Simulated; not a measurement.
Input file:

```yaml
crystal:
  periodic: [false, false, false]
  atoms:
    - {symbol: Be, position_ang: [0.000000, 0.000000, -0.629533]}
    - {symbol: Na, position_ang: [0.000000, 0.000000, -3.306933]}
    - {symbol: H, position_ang: [0.000000, 0.000000, 3.936467]}
basis:
  gaussian: {orbitals: x2c-TZVPPall, fitting: {mean_field: def2-universal-jkfit}}
magnetization: {spin_polarized: false}
hamiltonian: {xc: {name: PBE}}
correlation: {method: ccsd_t, electrons: all}
accuracy: high
```

```sh
$ dft run in.yaml --threads 1 --pin off --events-out ev --progress --plain --max-ram 2393MiB
```

Log:

```
181 factors; integrals over basis functions are off by at most 3.4e0 eV
mean field evaluation 1: about -4825.8373 eV, gradient 1.9e1 eV
mean field evaluation 2: about -4825.8373 eV, gradient 1.9e1 eV
mean field evaluation 4: about -4826.1156 eV, gradient 1.5e1 eV
mean field evaluation 8: about -4827.9541 eV, gradient 1.2e1 eV
mean field evaluation 16: about -4829.9834 eV, gradient 1.0e-2 eV
mean field evaluation 32: about -4814.5721 eV, gradient 1.0e1 eV
mean field -4829.98333887 eV, -177.4986138233 hartree, gradient 2.2e-8 eV, S^2 0.000000; 0 other end points of the search recorded, 0 dependent functions left out; unrestricted orbitals would lower it
unrestricted determinant -4820.03381827 eV, -177.1329756853 hartree, S^2 1.1406
reference -4817.00172181 eV, -177.0215481953 hartree; 8, 8 occupied and 57, 57 virtual orbitals, 181 factors
second order -8.27880734 eV of doubles, -0.67987116 eV of singles
cycle   1  -8.21173916 eV  change   -8.8e-1 eV  update   1.3e-1
cycle   2  -8.60303153 eV  change   -3.9e-1 eV  update   9.3e-2
cycle   3  -8.79969715 eV  change   -2.0e-1 eV  update   8.0e-2
cycle   4  -8.93560498 eV  change   -1.4e-1 eV  update   7.0e-2
...
cycle  29  -9.52084917 eV  change    6.3e-8 eV  update   1.3e-7
cycle  30  -9.52084914 eV  change    2.7e-8 eV  update   7.0e-8
cycle  31  -9.52084916 eV  change   -2.1e-8 eV  update   4.0e-8
cycle  32  -9.52084918 eV  change   -2.0e-8 eV  update   1.1e-8
cycle  33  -9.52084918 eV  change   -3.4e-9 eV  update   4.9e-9
cycle  34  -9.52084918 eV  change   -1.0e-9 eV  update   2.7e-9
cycle  35  -9.52084918 eV  change   9.1e-10 eV  update   1.3e-9
cycle  36  -9.52084918 eV  change    1.2e-9 eV  update  7.5e-10
cycle  37  -9.52084918 eV  change    1.1e-9 eV  update  3.3e-10
cycle  38  -9.52084918 eV  change   1.3e-10 eV  update  1.3e-10
perturbative correction -0.54967504 eV, -0.0202001852 hartree
WARN: these amplitudes may be one of several solutions (largest doubles amplitude 0.71, level shift 4.52 eV)
Total energy: -4827.07224603 eV, -177.3916331344 hartree
Relativity: scalar
```

Ran on 1 thread of Intel Xeon, shared host: 3.7 s wall, 0.19 GiB peak host memory.
